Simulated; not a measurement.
## PbF: from a trial structure to a relaxed crystal

Computed with DFT PBE, scalar-relativistic, plane waves, PAW. Cutoff 420 eV, Γ-centred k mesh, Gaussian smearing, no spin polarisation in the final step.

PbF was placed on the tungsten carbide structure type (P-6m2, No. 187), with Pb in place of W, F in place of C, at a guessed volume.

```
Pb F
1.0
     3.53924    0.00000    0.00000
    -1.76962    3.06507    0.00000
     0.00000    0.00000    3.45199
Pb F
1 1
Cartesian
  0.0000 0.0000 0.0000
  1.7696 1.0217 1.7260
```

Cell and atoms relax at zero pressure; the relaxation can't lower the symmetry of the start. After a coarse first stage the cell is made exact in the group found at 0.06 Å.

Energies over the elements count from the elements' standard structures at the same level (F₂ as a molecule), with no empirical corrections.

Q: What does it relax into?

A: It keeps P-6m2 (No. 187). The result has the tungsten carbide structure. Conventional cell: a = 3.358 Å, c = 4.082 Å. Pb has 6 F at 2.82 Å and 6 Pb at 3.36 Å; F has 6 Pb at 2.82 Å and 6 F at 3.36 Å.

Space group P-6m2 (No. 187). a = 3.358 Å, b = 3.358 Å, c = 4.082 Å, α = 90.00°, β = 90.00°, γ = 120.00°
```csv
atom,site,symmetry,x,y,z
Pb,1a,-6m2,0.0000,0.0000,0.0000
F,1f,-6m2,0.6667,0.3333,0.5000
```

Q: What are its volume, energy, density and gap?

A: The volume per atom is 19.94 Å³. The density is 9.42 g/cm³ and the energy over the elements is -1.46 eV/atom. The gap on the 18×18×14 mesh is 0 eV (a metal).

The final run used a 18×18×14 mesh on its 2-atom cell and 0.10 eV smearing. For metals, differences of a few meV/atom aren't resolved. Spin–orbit coupling is left out. A structure relaxed within its symmetry needn't be a true minimum.

Cost: 3 runs of about 3.1 core-minutes in all, on Arm Neoverse V1 (shared hosts).